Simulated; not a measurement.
Size of the dipole moment: 9 cases among organics with oxygen, in D, species as SMILES. Conventions: spin-orbit terms left out; no dispersion term unless named; non-relativistic. Ab initio and DFT rows: single points at B3LYP-D3(BJ) geometries.

Measured values: NIST CCCBDB, as tabulated in the package chemicals; dipoles are vibrational averages and may belong to another conformer or a mix. 

```tsv
species	atoms	measured	error of B3LYP/STO-3G	error of PBE/3-21G	error of B3LYP/3-21G	error of B3LYP/6-31G
O=C (CH2O)	4	2.33	-1.04	-0.47	-0.32	0.01
O=CO	5	1.41	-0.33	-0.11	-0.14	-0.10
CC=O [acetaldehyde]	7	2.69	-1.07	-0.34	-0.23	0.14
C1CO1	7	1.89	-0.69	0.03	0.20	0.41
C1C(=O)C1	8	2.67	-1.21	-0.32	-0.20	0.23
CCO	9	1.44	-0.15	0.14	0.21	0.43
COC [methoxymethane]	9	1.30	-0.19	0.00	0.11	0.32
O=C(C)C [propan-2-one]	10	2.88	-1.14	-0.34	-0.24	0.16
OCCC	12	1.55	-0.29	-0.03	0.04	0.25
```

```csv
level,cases,mean signed error,mean absolute error,median absolute error,largest absolute error
B3LYP/STO-3G,9,-0.679,0.679,0.690,1.21
PBE/3-21G,9,-0.160,0.198,0.140,0.47
B3LYP/3-21G,9,-0.063,0.188,0.200,0.32
B3LYP/6-31G,9,0.206,0.228,0.230,0.43
```

B3LYP/STO-3G lies above in 0 of 9 cases and within 0.1 D in 0; mean signed error -0.679 D, mean absolute 0.679 D (0.868 over the 5 cases of up to 8 atoms, 0.443 over the larger). These figures hold for the species listed.

How the rows were picked: cases drawn at random among the computed members of the class that have a tabulated value. The batch they came from held 17 cases of this property in the class: 16 with a tabulated value, 0 with clean coupled cluster alone, 1 with neither, which enter no statistics. The levels are drawn from those run on every case listed, the commonest habits more often. No case is left out for the size of its miss. Left out are saddle points of the reference geometry, anions that the best level run finds unbound, excited spin states, species near biochemistry, 298 K rows of species without real B3LYP wavenumbers, cases with under five habitual levels, runs that failed or that the program found above a lower state of the same kind, table entries that another table contradicts, and a share of species set aside by lot.
